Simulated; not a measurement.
Geometry (Å), basis def2-SVPD:
```xyz
2

Li     0.00000     0.00000    -1.52942
F      0.00000     0.00000     0.50981
```

Output of a run of the program:

```
Functional definition: HF
integrals: 0.01 GiB planned
388 factors; integrals over basis functions are off by at most 3.1e-4 eV
mean field: 0.06 GiB planned
mean field evaluation 1: about -2896.4467 eV, gradient 2.8e1 eV
mean field evaluation 2: about -2896.4449 eV, gradient 2.8e1 eV
mean field evaluation 4: about -2898.8877 eV, gradient 6.6e-1 eV
mean field evaluation 8: about -2898.8873 eV, gradient 1.2e-4 eV
mean field evaluation 16: about -2895.4162 eV, gradient 2.0e1 eV
mean field evaluation 32: about -2898.4746 eV, gradient 9.6e-1 eV
mean field evaluation 64: about -2898.1992 eV, gradient 1.1e1 eV
mean field evaluation 96: about -2898.4378 eV, gradient 1.2e-1 eV
mean field -2898.88733422 eV, -106.5321445960 hartree, gradient 2.0e-6 eV, S^2 0.753707; 8 other end points of the search recorded, 0 dependent functions left out
determinant -2898.88733422 eV, -106.5321445960 hartree, with singles and doubles -2903.17831270 eV, -106.6898351468 hartree
determinant -2898.43792906 eV, -106.5156292613 hartree, with singles and doubles -2902.72509143 eV, -106.6731795722 hartree
determinant -2898.88733422 eV, -106.5321445960 hartree, with singles and doubles -2903.19838913 eV, -106.6905729420 hartree
determinant -2898.43792906 eV, -106.5156292613 hartree, with singles and doubles -2902.74477244 eV, -106.6739028362 hartree
2 core orbitals not correlated
reference -2898.88733422 eV, -106.5321445960 hartree; 4, 3 occupied and 29, 30 virtual orbitals, 388 factors
densities: 0.10 GiB planned
second order -3.98621103 eV of doubles, -0.00000000 eV of singles
coupled cluster: 0.10 GiB planned
cycle   1  -4.31105491 eV  change    1.7e-9 eV  update   2.0e-6
cycle   2  -4.31105489 eV  change    2.6e-8 eV  update   1.2e-6
cycle   3  -4.31105473 eV  change    1.5e-7 eV  update   6.7e-7
cycle   4  -4.31105474 eV  change   -7.3e-9 eV  update   1.3e-7
perturbative correction -0.05153768 eV, -0.0018939748 hartree
the calculation of the forces begins
Total energy: -2903.24992664 eV, -106.6924669104 hartree
Atom 0 at    -0.000000    -0.000000    -1.529423 Å, force    -0.000000     0.000000    -0.079163 eV/Å
Atom 1 at     0.000000     0.000000     0.509808 Å, force     0.000000    -0.000000     0.079163 eV/Å
Dipole moment:     0.000000     0.000000    -1.411502 e Å
```

Write an input that produces this run.

This is not unique; one that fits is 
Input:
```yaml
crystal:
  periodic: [false, false, false]
  atoms:
    - {symbol: Li, position_ang: [-0.00000000, -0.00000000, -1.52942300]}
    - {symbol: F, position_ang: [0.00000000, 0.00000000, 0.50980767]}
basis:
  gaussian:
    orbitals: def2-SVPD
total_charge: 1
magnetization: {spin_polarized: true, initial_magnetization: 1}
correlation: {method: ccsd_t, electrons: outside_noble_gas}
output: {forces: true}
```
